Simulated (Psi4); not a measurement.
C₂H₅O₂, charge +1, singlet, at the geometry of the source list; HF/6-31G* in Psi4.

Input for Psi4:
```
memory 2 GB

molecule mol {
1 1
C    -0.079431    0.610480   -0.069171
O     0.086953    1.816004   -0.069171
O    -1.315880    0.040884   -0.069171
H    -1.947077    0.789502   -0.069171
C     0.994345   -0.436828   -0.069171
H     1.968758    0.047785   -0.069171
H     0.889230   -1.072433    0.812576
H     0.889230   -1.072433   -0.950918
H    -1.486130   -0.722963    0.553366
}

set {
  basis 6-31g*
  reference rhf
}

energy('scf')
print_variables()
```

It wrote (shortened):

```
   => Loading Basis Set <=

    Name: 6-31G*
    Role: ORBITAL
    Keyword: BASIS

         ---------------------------------------------------------
                                   SCF
               by Justin Turney, Rob Parrish, Andy Simmonett
                          and Daniel G. A. Smith
                              RHF Reference
         ---------------------------------------------------------

  ==> Geometry <==

    Molecular point group: c1
    Full point group: C1

    Geometry (in Angstrom), charge = 1, multiplicity = 1:

       Center              X                  Y                   Z               Mass
    ------------   -----------------  -----------------  -----------------  -----------------
         C            0.057571941877     0.123200506951    -0.010280503382    12.000000000000
         O            0.223955941877     1.328724506951    -0.010280503382    15.994914619570
         O           -1.178877058123    -0.446395493049    -0.010280503382    15.994914619570
         H           -1.810074058123     0.302222506951    -0.010280503382     1.007825032230
         C            1.131347941877    -0.924107493049    -0.010280503382    12.000000000000
         H            2.105760941877    -0.439494493049    -0.010280503382     1.007825032230
         H            1.026232941877    -1.559712493049     0.871466496618     1.007825032230
         H            1.026232941877    -1.559712493049    -0.892027503382     1.007825032230
         H           -1.349127058123    -1.210242493049     0.612256496618     1.007825032230

  Running in c1 symmetry.

  Rotational constants: A =      0.34542  B =      0.31362  C =      0.17078 [cm^-1]
  Rotational constants: A =  10355.35958  B =   9402.16384  C =   5119.84987 [MHz]
  Nuclear repulsion =  129.972261536634960

  Charge       = 1
  Multiplicity = 1
  Electrons    = 32
  Nalpha       = 16
  Nbeta        = 16

  ==> Algorithm <==

  SCF Algorithm Type is DF.
  DIIS enabled.
  MOM disabled.
  Fractional occupation disabled.
  Guess Type is SAD.
  Energy threshold   = 1.00e-06
  Density threshold  = 1.00e-06
  Integral threshold = 1.00e-12

  ==> Primary Basis <==

  Basis Set: 6-31G*
    Blend: 6-31G*
    Number of shells: 34
    Number of basis functions: 70
    Number of Cartesian functions: 70
    Spherical Harmonics?: false
    Max angular momentum: 2

   => Loading Basis Set <=

    Name: (6-31G* AUX)
    Role: JKFIT
    Keyword: DF_BASIS_SCF

  ==> Integral Setup <==

[...]
   @DF-RHF iter   2:  -227.96978229459131   -9.40848e-02   6.62694e-03 ADIIS/DIIS
   @DF-RHF iter   3:  -228.04550418864122   -7.57219e-02   1.01439e-03 ADIIS/DIIS
   @DF-RHF iter   4:  -228.04878834326200   -3.28415e-03   3.09459e-04 ADIIS/DIIS
   @DF-RHF iter   5:  -228.04920277853009   -4.14435e-04   9.64311e-05 DIIS
   @DF-RHF iter   6:  -228.04926930590500   -6.65274e-05   4.12336e-05 DIIS
   @DF-RHF iter   7:  -228.04927975978629   -1.04539e-05   1.86380e-05 DIIS
   @DF-RHF iter   8:  -228.04928176544297   -2.00566e-06   5.92239e-06 DIIS
   @DF-RHF iter   9:  -228.04928201699536   -2.51552e-07   1.08902e-06 DIIS
   @DF-RHF iter  10:  -228.04928202332786   -6.33250e-09   2.57003e-07 DIIS
  Energy and wave function converged.

  ==> Post-Iterations <==

    Orbital Energies [Eh]
    ---------------------

    Doubly Occupied:

[...]
      16A     -0.701384

    Virtual:

[...]
    Final Occupation by Irrep:
              A
    DOCC [    16 ]
    NA   [    16 ]
    NB   [    16 ]

  @DF-RHF Final Energy:  -228.04928202332786

   => Energetics <=

    Nuclear Repulsion Energy =            129.9722615366349601
    One-Electron Energy =                -560.5511631413488658
    Two-Electron Energy =                 202.5296195813860436
    Total Energy =                       -228.0492820233278621

Computation Completed

Properties will be evaluated at   0.000000,   0.000000,   0.000000 [a0]

Properties computed using the SCF density matrix

 Multipole Moments:

 ------------------------------------------------------------------------------------
     Multipole            Electronic (a.u.)      Nuclear  (a.u.)        Total (a.u.)
 ------------------------------------------------------------------------------------

 L = 1.  Multiply by 2.5417464519 to convert [e a0] to [Debye]
 Dipole X            :         -2.5930518            0.9319677           -1.6610841
 Dipole Y            :          2.4269607           -4.1833798           -1.7564191
 Dipole Z            :          0.0062527            0.5353224            0.5415750
 Magnitude           :                                                    2.4774003

 ------------------------------------------------------------------------------------

  Variable Map:
  ----------------------------------------------------------------------------
[...]
  Array Variable Map:
  ----------------------------------------------------------------------------
[...]
[...]
```
